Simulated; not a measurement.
We consider CdCl₂ (R-3m, No. 166), described by PBE-D3(BJ) (PAW).

Numerical settings: plane-wave cutoff 500 eV, scalar-relativistic PAW data made under PBE.

Computed at the level's own relaxed cell.

Q: Give the computed volume per atom, lattice constant a and lattice parameter c.

A: 
- volume per atom = 25.16 Å³/atom
- lattice constant a = 3.856 Å
- lattice parameter c = 17.586 Å
